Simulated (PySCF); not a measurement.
Identify the compound

The spectra below were simulated for a compound C4H8O2.

1H NMR (600 MHz, computed): δ 4.86 (m, 2H), 4.81 (m, 2H), 4.40 (m, 1H), 3.35 (s, 3H).

13C{1H} NMR (computed): δ 80.9 (2C), 77.9, 58.2.

Averaged over atoms made equivalent by symmetry, fast rotation or ring inversion, non-relativistic, gas phase, single conformer. σ from GIAO-PBE0/pcSseg-1; GFN2-xTB geometry; PySCF 2.14.

Chemical shifts δ = σref − σ; 1H, 13C vs TMS, all at this level.

**Question.** Choose the structure that fits.
A. OCC1COC1
B. CC(C)C(=O)O
C. CCOCC=O
D. COC1COC1
E. C1COCCO1
F. CC(C)OC=O

**Answer.** D. 

The formula gives 1 degree of unsaturation (1 ring in the answer). 3 carbon signals for 4 carbons: some carbons are equivalent by symmetry or fast rotation. Carbon types of the structure: 1 × CH, 2 × CH2, 1 × CH3, which accounts for all hydrogens. δC 80.9: sp3 CH2 bonded to O; the inductive effect lowers its shielding. δC 77.9: sp3 CH bonded to O; pulled downfield by the heteroatom. δC 58.2: methyl carbon bonded to O; pulled downfield by the heteroatom. δH 4.40: hydrogen on an sp3 CH bonded to O; its carbon carries O, an electronegative neighbour. δH 3.35: hydrogen on a methyl carbon bonded to O; its carbon carries O, hence the downfield position.

The others: C1COCCO1 would give 1 carbon signal, not 3; CCOCC=O would give 4 carbon signals, not 3; CC(C)C(=O)O would give 2 signals for carbon-bound and other non-exchanging H, not 4; OCC1COC1 has carbons computed at 73.2, 64.8, 39.6, with a different DEPT pattern; CC(C)OC=O would give 3 signals for carbon-bound and other non-exchanging H, not 4.

Shifts are as computed. Against solution values, carbons near 30 ppm lie about +3 ppm off and those near 130 ppm about +5 ppm (rms about the fit 2.1 ppm; single classes can miss by 10 ppm). Of 1328 compounds with measured shifts, 309 miss one by over three times the rms of a fit or turn the order of signals round; such compounds aren't used in these exercises. Signals without a measured value on file couldn't be tested in this way; 1H shifts scatter by 0.2 ppm about their fit, and single ones miss by 0.5 ppm. Multiplicities follow the n + 1 count of equivalent neighbours, as no J values were calculated; m marks all less simple cases, F and P coupling included.

Timing: 6 timed runs behind this (PBE0/pcSseg-1 NMR shielding; inputs of 14 atoms) took 12 to 29 s of wall time each (median 13 s), on one thread of various Arm Neoverse and Intel Xeon processors (where recorded). Some hosts were shared, so the times are rough.
